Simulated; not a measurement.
Basis-set extrapolation for C₄H₁₂N₂, SMILES `CCC(N)CN` (PBE0-D4/def2-TZVP geometry, frozen core). Multiplicity 1, RHF reference.

```tsv
	def2-TZVPP	def2-QZVPP
HF	-267.453771	-267.466821
MP2 correlation	-1.137547	-1.212127
CCSD(T) correlation	-1.241425	not run
```

Energies in hartree. Use E(X) = E(∞) + A·exp(−7.88·√X) for Hartree–Fock and E(X) = E(∞) + B·X^(−2.97) for correlation, with X = 3 and 4, and add CCSD(T) minus MP2 of the smaller set to the MP2 limit.

Q: What is the CCSD(T) energy at the basis-set limit?

A: HF limit: -267.466821 + (-0.013050) × 0.13774 = -267.46862. MP2 limit: -1.212127 + (-0.074580) × 0.74074 = -1.26737. Higher-order term: -1.241425 − (-1.137547) = -0.10388. Total: -268.83987 hartree, 379.8 kJ/mol below CCSD(T)/def2-TZVPP.

Wall time of a run on this molecule: PBE0-D4/def2-TZVP relaxation, 31 s. It ran on one NVIDIA H100 GPU, with 2 threads of AMD EPYC 7R13. Shared host and GPU; development build.
